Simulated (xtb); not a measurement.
# C3H5OS− (SMILES CCC(=O)[S-]) at GFN1-xTB

Aim: the vertical ionisation energy of C3H5OS− at GFN1-xTB, from 2 runs. 

Program for the calculation: xtb 6.7.1.

4 further runs of the same task are left out: 4 set aside as unsound or not needed.

## 1. The structure to begin with

C3H5OS−: 10 atoms, total charge -1, spin state singlet. As SMILES, `CCC(=O)[S-]`. The shape is that of a GFN2-xTB optimisation. This is one conformer, not always the lowest.

Bond lengths: C1–C2 1.524 Å, C2–C3 1.540 Å, C3–O4 1.228 Å, C3–S5 1.690 Å, C1–H6 1.092 Å, C1–H7 1.090 Å, C1–H8 1.089 Å, C2–H9 1.096 Å, C2–H10 1.093 Å. Some angles: C1–C2–C3 110.3°, C2–C3–O4 119.7°, C2–C3–S5 114.0°, O4–C3–S5 126.3°, C1–C2–H9 110.4°, C1–C2–H10 109.5°, C3–C2–H9 108.8°, C3–C2–H10 108.7°, C2–C1–H6 111.3°, C2–C1–H7 110.2°.

## 2. Energy and forces at GFN1-xTB

Contents of xtb.inp:

```
$chrg -1
$spin 0
$end
```

Contents of geom.xyz:

```xyz
10

C     -0.55785000    -0.59924000     0.82602000
C      0.63984000     0.01621000     0.11231000
C      0.20299000     0.63188000    -1.22983000
O      0.50192000     0.07248000    -2.28168000
S     -0.68176000     2.06331000    -1.07517000
H     -0.27572000    -0.99970000     1.80244000
H     -0.98038000    -1.40528000     0.22674000
H     -1.32218000     0.16359000     0.96425000
H      1.40184000    -0.74697000    -0.08082000
H      1.07131000     0.80372000     0.73574000
```

On the command line:

```console
xtb --gfn 1 -I xtb.inp --grad --parallel 1 -- geom.xyz | tee out.txt
```

The log of the run:

```text
* xtb version 6.7.1
[...]
          :  # basis functions                  36          :
[...]
          :  # electrons                        30          :
[...]
          :  Hamiltonian                  GFN1-xTB          :
[...]
          :  net charge                         -1          :
          :  unpaired electrons                  0          :
[...]
   *** convergence criteria satisfied after 11 iterations ***
[...]
         ::                     SUMMARY                     ::
         :::::::::::::::::::::::::::::::::::::::::::::::::::::
         :: total energy             -17.655321548620 Eh    ::
         :: gradient norm              0.035098103051 Eh/a0 ::
         :: HOMO-LUMO gap              3.246958545545 eV    ::
         ::.................................................::
         :: SCC energy               -17.809757272760 Eh    ::
         :: -> electrostatic           0.193702691664 Eh    ::
         :: repulsion energy           0.157941834314 Eh    ::
         :: dispersion energy         -0.003506110174 Eh    ::
         :: halogen bond corr.         0.000000000000 Eh    ::
         :: add. restraining           0.000000000000 Eh    ::
         :: total charge              -1.000000000000 e     ::
         :::::::::::::::::::::::::::::::::::::::::::::::::::::
[...]
        15        2.0000           -0.1399448              -3.8081 (HOMO)
        16                         -0.0206213              -0.5611 (LUMO)
[...]
     #   Z sym  total        # sym  WBO       # sym  WBO       # sym  WBO
 ---------------------------------------------------------------------------
     1   6      3.996 --     2      1.009     6      0.990     7      0.989
                             8      0.983
     2   6      3.979 --     1      1.009     9      0.979    10      0.977
                             3      0.936
     3   6      3.913 --     4      1.564     5      1.388     2      0.936
     4   8      1.854 --     3      1.564     5      0.209
     5  16      1.729 --     3      1.388     4      0.209
     6   1      1.012 --     1      0.990
     7   1      1.011 --     1      0.989
     8   1      1.049 --     1      0.983
     9   1      1.020 --     2      0.979
    10   1      1.040 --     2      0.977
 ---------------------------------------------------------------------------
[...]
          | TOTAL ENERGY              -17.655321548620 Eh   |
          | GRADIENT NORM               0.035098103051 Eh/α |
          | HOMO-LUMO GAP               3.246958545545 eV   |
           -------------------------------------------------
[...]
```

Standard error:

```text
normal termination of xtb
```

It took 0.034 s on 1 thread of Arm Neoverse N1, shared host.

## 3. Doublet neutral C3H5OS, same level

Contents of xtb.inp:

```
$chrg 0
$spin 1
$end
```

Contents of start.xyz:

```xyz
10

C     -0.55785000    -0.59924000     0.82602000
C      0.63984000     0.01621000     0.11231000
C      0.20299000     0.63188000    -1.22983000
O      0.50192000     0.07248000    -2.28168000
S     -0.68176000     2.06331000    -1.07517000
H     -0.27572000    -0.99970000     1.80244000
H     -0.98038000    -1.40528000     0.22674000
H     -1.32218000     0.16359000     0.96425000
H      1.40184000    -0.74697000    -0.08082000
H      1.07131000     0.80372000     0.73574000
```

On the command line:

```console
xtb --json --grad --gfn 1 -I xtb.inp --parallel 1 -- start.xyz > xtb.out 2> xtb.err
```

The log of the run:

```text
* xtb version 6.7.1
[...]
          :  # basis functions                  36          :
[...]
          :  # electrons                        29          :
[...]
          :  Hamiltonian                  GFN1-xTB          :
[...]
          :  net charge                          0          :
          :  unpaired electrons                  1          :
[...]
   *** convergence criteria satisfied after 13 iterations ***
[...]
         ::                     SUMMARY                     ::
         :::::::::::::::::::::::::::::::::::::::::::::::::::::
         :: total energy             -17.364902411329 Eh    ::
         :: gradient norm              0.066095737403 Eh/a0 ::
         :: HOMO-LUMO gap              4.061396042211 eV    ::
         ::.................................................::
         :: SCC energy               -17.519338135469 Eh    ::
         :: -> electrostatic           0.053877524361 Eh    ::
         :: repulsion energy           0.157941834314 Eh    ::
         :: dispersion energy         -0.003506110174 Eh    ::
         :: halogen bond corr.         0.000000000000 Eh    ::
         :: add. restraining           0.000000000000 Eh    ::
         :: total charge              -0.000000000000 e     ::
         :::::::::::::::::::::::::::::::::::::::::::::::::::::
[...]
        15        1.0004           -0.4402849             -11.9808 (HOMO)
        16                         -0.2910313              -7.9194 (LUMO)
[...]
     #   Z sym  total        # sym  WBO       # sym  WBO       # sym  WBO
 ---------------------------------------------------------------------------
     1   6      3.993 --     2      1.004     8      0.987     7      0.986
                             6      0.978
     2   6      3.977 --     1      1.004    10      0.973     9      0.966
                             3      0.882     5      0.119
     3   6      3.891 --     4      1.715     5      1.271     2      0.882
     4   8      2.029 --     3      1.715     5      0.246
     5  16      1.696 --     3      1.271     4      0.246     2      0.119
     6   1      1.002 --     1      0.978
     7   1      1.001 --     1      0.986
     8   1      1.013 --     1      0.987
     9   1      1.005 --     2      0.966
    10   1      1.010 --     2      0.973
 ---------------------------------------------------------------------------
[...]
          | TOTAL ENERGY              -17.364902411329 Eh   |
          | GRADIENT NORM               0.066095737403 Eh/α |
          | HOMO-LUMO GAP               4.061396042211 eV   |
           -------------------------------------------------
[...]
```

Standard error:

```text
normal termination of xtb
```

Run time: 0.034 s. Hardware: 1 thread of Arm Neoverse N1, shared host.

## 4. Results

Level: GFN1-xTB.

| quantity | value |
| --- | --- |
| singlet C3H5OS−: total energy | -17.65532 Eh |
| singlet C3H5OS−: HOMO energy | -3.81 eV |
| singlet C3H5OS−: LUMO energy | -0.56 eV |
| singlet C3H5OS−: HOMO–LUMO gap | 3.25 eV |
| singlet C3H5OS−: dispersion energy | -9.21 kJ/mol |
| singlet C3H5OS−: largest force on an atom | 1.381 eV/Å |
| doublet neutral C3H5OS: total energy | -17.36490 Eh |
| doublet neutral C3H5OS: dipole moment | 3.99 D |
| doublet neutral C3H5OS: HOMO energy (partly filled) | -11.98 eV |
| doublet neutral C3H5OS: LUMO energy | -7.92 eV |
| doublet neutral C3H5OS: dispersion energy | -9.21 kJ/mol |
| doublet neutral C3H5OS: largest force on an atom | 2.698 eV/Å |
| vertical detachment energy (to the doublet neutral) | 7.903 eV |

**Reading.** The vertical ionisation energy comes to 7.90 eV (762 kJ/mol). The largest force (singlet C3H5OS−) is 1.38 eV/Å: the shape isn't a stationary point for this species at this level. xTB total energies overstate such differences by several eV unless an empirical shift is taken off; none is applied here. Mulliken charges (singlet C3H5OS−) run from -0.65 on O4 to +0.39 on C3.
